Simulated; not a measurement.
**Molecular dynamics of BH$_{3}$O**

Input:

```yaml
crystal:
  periodic: [false, false, false]
  atoms:
    - { symbol: B, position_ang: [-0.015564, -0.022772, 0.003149] }
    - { symbol: O, position_ang: [0.000896, -0.115732, 1.35926] }
    - { symbol: H, position_ang: [-0.885555, -0.178009, 1.755028] }
    - { symbol: H, position_ang: [1.06217, 0.057762, -0.546966] }
    - { symbol: H, position_ang: [-1.071448, -0.022648, -0.603372] }
basis:
  gaussian: { orbitals: def2-SVPD }
hamiltonian:
  xc: pbe
md:
  timestep: 0.5
  n_steps: 500
  ensemble: nve
  temperature: 700.0
  initial_velocities: maxwell_boltzmann
  seed: 11637
```

Run as:

```bash
$ dft run input.yaml --threads 1 --pin off --max-ram 2048MiB --backend cpu --events-out ev --progress --plain --runs-dir out
```

It starts from a relaxed structure.

Output, in part (step lines, the closing report, with atoms numbered from 0):

```
md step     0: t =     0.00 fs  T =   700.0 K  F+E_penalty+E_count = -2767.57919318 eV  E_kin = 0.271446 eV  conserved = -2767.30774718 eV  (22 SCF iters)
md step     1: t =     0.50 fs  T =   678.5 K  F+E_penalty+E_count = -2767.57088116 eV  E_kin = 0.263117 eV  conserved = -2767.30776406 eV  (28 SCF iters)
md step     2: t =     1.00 fs  T =   616.7 K  F+E_penalty+E_count = -2767.54666406 eV  E_kin = 0.239134 eV  conserved = -2767.30753003 eV  (28 SCF iters)
md step     3: t =     1.50 fs  T =   525.2 K  F+E_penalty+E_count = -2767.51072258 eV  E_kin = 0.203660 eV  conserved = -2767.30706274 eV  (28 SCF iters)
md step     4: t =     2.00 fs  T =   423.5 K  F+E_penalty+E_count = -2767.47071502 eV  E_kin = 0.164227 eV  conserved = -2767.30648757 eV  (28 SCF iters)
md step     5: t =     2.50 fs  T =   334.6 K  F+E_penalty+E_count = -2767.43576907 eV  E_kin = 0.129757 eV  conserved = -2767.30601251 eV  (28 SCF iters)
md step     6: t =     3.00 fs  T =   277.2 K  F+E_penalty+E_count = -2767.41330918 eV  E_kin = 0.107478 eV  conserved = -2767.30583103 eV  (28 SCF iters)
md step     7: t =     3.50 fs  T =   258.3 K  F+E_penalty+E_count = -2767.40616906 eV  E_kin = 0.100163 eV  conserved = -2767.30600648 eV  (28 SCF iters)
[... lines left out ...]
md step   497: t =   248.50 fs  T =   169.8 K  F+E_penalty+E_count = -2767.37201505 eV  E_kin = 0.065837 eV  conserved = -2767.30617758 eV  (28 SCF iters)
md step   498: t =   249.00 fs  T =   229.1 K  F+E_penalty+E_count = -2767.39528669 eV  E_kin = 0.088826 eV  conserved = -2767.30646095 eV  (28 SCF iters)
md step   499: t =   249.50 fs  T =   297.9 K  F+E_penalty+E_count = -2767.42226297 eV  E_kin = 0.115510 eV  conserved = -2767.30675291 eV  (28 SCF iters)
md step   500: t =   250.00 fs  T =   364.4 K  F+E_penalty+E_count = -2767.44829725 eV  E_kin = 0.141324 eV  conserved = -2767.30697326 eV  (24 SCF iters)
Total energy: -2767.44833113 eV, -101.7018503253 hartree
Atom 0 at    -0.018693    -0.014415    -0.020419 Å, force    -0.825892    -0.079777     1.441372 eV/Å
Atom 1 at     0.008769    -0.136673     1.374539 Å, force    -0.747712     0.529047    -1.269903 eV/Å
Atom 2 at    -0.911747    -0.007843     1.690136 Å, force     0.348681    -0.400877     0.200198 eV/Å
Atom 3 at     1.065942     0.133979    -0.483958 Å, force     0.354510    -0.131810    -0.594200 eV/Å
Atom 4 at    -1.140430    -0.026269    -0.591247 Å, force     0.870413     0.083417     0.222533 eV/Å
Dipole moment:    -0.292067     0.037681     0.052050 e Å
```

The steps, from the saved trajectory:

```tsv
time (fs)	T (K)	potential energy less start (eV)	conserved less start (meV/atom)
0.0	700	0.000	0.00
8.0	153	0.214	0.30
16.0	272	0.168	0.38
24.0	341	0.141	0.26
32.0	369	0.129	0.09
40.0	479	0.086	0.08
48.0	303	0.155	0.27
56.0	166	0.209	0.33
64.0	467	0.091	0.19
72.0	326	0.146	0.17
80.0	296	0.158	0.20
88.0	508	0.075	0.17
96.0	200	0.195	0.21
104.0	497	0.079	0.18
112.0	275	0.166	0.30
120.0	228	0.184	0.29
128.0	483	0.085	0.09
136.0	483	0.084	0.08
144.0	147	0.216	0.30
152.0	427	0.107	0.32
160.0	215	0.189	0.27
168.0	398	0.118	0.13
176.0	549	0.059	0.13
184.0	99	0.235	0.33
192.0	447	0.099	0.22
200.0	377	0.126	0.19
208.0	273	0.167	0.24
216.0	372	0.128	0.25
224.0	375	0.127	0.20
232.0	258	0.172	0.17
240.0	528	0.068	0.17
248.0	131	0.222	0.35
```

The run went to its last step. The conserved energy stayed within 0.39 meV per atom of its start (net change 0.15 meV per atom), so the integration is sound. Over the second half the temperature averaged 0.50 of the 700 K drawn at the start: a run that starts near a minimum puts about half its kinetic energy into the potential. A run of 0.25 ps of so small a system gives no equilibrium averages.

The same pairs are bonded in the first frame and the last. Pairs count as bonded within 1.25 times the sum of covalent radii (0.12 Å more for H–H).

Last frame:

```xyz
5
Properties=species:S:1:pos:R:3
B -0.019 -0.014 -0.020
O 0.009 -0.137 1.375
H -0.912 -0.008 1.690
H 1.066 0.134 -0.484
H -1.140 -0.026 -0.591
```

Run time: 7 min on 1 thread of Arm Neoverse V2, on a shared host, peak memory 0.093 GiB.
